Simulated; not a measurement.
We consider pyrite RuSe₂, described by r²SCAN (PAW).

Numerical settings: plane-wave cutoff 560 eV, 6×6×6 k mesh, Fermi–Dirac smearing 0.01 eV, no spin polarisation, scalar-relativistic PAW data made under PBE.

Cell (measured lattice):

Space group Pa-3 (No. 205); a = b = c = 5.934 Å, α = β = γ = 90.00°

| atom | site | symmetry | x | y | z |
|---|---|---|---|---|---|
| Ru | 4a | .-3. | 0.0000 | 0.0000 | 0.0000 |
| Se | 8c | .3. | 0.3806 | 0.3806 | 0.3806 |

Question: What does this level give for the band gap and smallest direct gap on the k points sampled?

Answer: 
* **band gap**: 0.52 eV
* **smallest direct gap on the k points sampled**: 0.85 eV

Note: cell and atoms aren't relaxed at this level (largest force component 0.04 eV/Å, pressure 2.9 GPa).

Spin–orbit coupling is not included.

The computed numbers hold no vibrational or temperature effects.

The program is a code for electronic structure.
